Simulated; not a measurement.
Born–Oppenheimer molecular dynamics of CH₇FSi (10 atoms, charge 0, multiplicity 1). It starts at the highest image of a converged band. Of that band: Neighbouring images differ by up to 1.9 eV, so the band resolves the path poorly. A vibrational analysis at the climbing image gives one clearly imaginary mode, 1121i cm⁻¹: a first-order saddle point.

Method: RKS B3LYP/6-31G*.

```json
{
  "ensemble": "NVE (velocity Verlet)",
  "time step": "0.5 fs",
  "steps asked": "200",
  "starting velocities drawn for": "300 K",
  "seed": "11520"
}
```

First frame:

```xyz
10
Properties=species:S:1:pos:R:3
Si -0.247 0.105 0.035
C -0.036 -0.001 2.178
H -0.698 -0.033 3.061
H 0.566 -0.911 2.220
H 0.597 0.879 2.307
H 1.256 0.084 0.031
H -0.533 1.413 -0.600
H -0.570 -1.129 -0.719
F -2.070 0.099 0.729
H -1.253 0.047 1.581
```

Question: What does the run give?

Answer: The run went to its last step.

| Quantity | Value |
| --- | --- |
| steps done | 200 |
| time covered | 100 fs |
| mean temperature over the second half | 1541 K |
| spread of the potential energy over the second half | 4.8 meV per atom |
| mean potential energy of the second half above the start | -128.3 meV per atom |

The conserved energy stayed within 0.12 meV per atom of its start (net change 0.092 meV per atom), so the integration is sound. The kinetic energy rose, since the run started high on the potential surface and went downhill. It ends in pieces (CH6Si + FH), so much of that is their flight and rotation, not heat. A run of 0.1 ps of so small a system gives no equilibrium averages. The orbitals stay closed-shell, which can raise the energy where a bond breaks towards radicals; this wasn't checked here.

Question: What happens to the structure?

Answer: Between its relaxed ends the band would form Si1–F9, C2–H10 and break Si1–C2, F9–H10. These pairs go: Si1–F9 1.95 → 5.15 Å, C2–H10 1.36 → 4.75 Å, Si1–C2 2.16 → 1.86 Å, F9–H10 1.18 → 0.96 Å. In the last frame they stand as before the step (other bonds may differ from the relaxed reactants and products). It ends as CH6Si + FH. Pairs count as bonded within 1.25 times the sum of covalent radii (0.12 Å more for H–H). Another seed would give other details.

Question: How do temperature and energy run in time?

Answer: 
```csv
time (fs),T (K),potential energy less start (eV),conserved less start (meV/atom)
0.0,300,0.000,0.00
3.0,196,0.109,0.09
6.0,117,0.189,0.06
9.0,97,0.211,0.11
12.0,230,0.073,0.05
15.0,388,-0.091,0.05
18.0,522,-0.229,0.08
21.0,703,-0.416,0.04
24.0,838,-0.556,0.06
27.0,928,-0.648,0.06
30.0,1059,-0.784,0.06
33.0,1235,-0.966,0.05
36.0,1373,-1.109,0.06
39.0,1411,-1.149,0.04
42.0,1409,-1.146,0.07
45.0,1456,-1.194,0.10
48.0,1549,-1.291,0.04
51.0,1612,-1.357,0.05
54.0,1631,-1.375,0.06
57.0,1585,-1.329,0.08
60.0,1555,-1.297,0.04
63.0,1505,-1.245,0.08
66.0,1505,-1.246,0.09
69.0,1575,-1.319,0.03
72.0,1587,-1.331,0.05
75.0,1555,-1.297,0.06
78.0,1521,-1.261,0.09
81.0,1537,-1.278,0.03
84.0,1521,-1.262,0.08
87.0,1543,-1.284,0.08
90.0,1538,-1.280,0.03
93.0,1488,-1.227,0.08
96.0,1488,-1.228,0.06
99.0,1442,-1.180,0.09
```

Time of the run: 6.7 min on 1 thread of Arm Neoverse V2, on a shared host, peak memory 0.11 GiB.
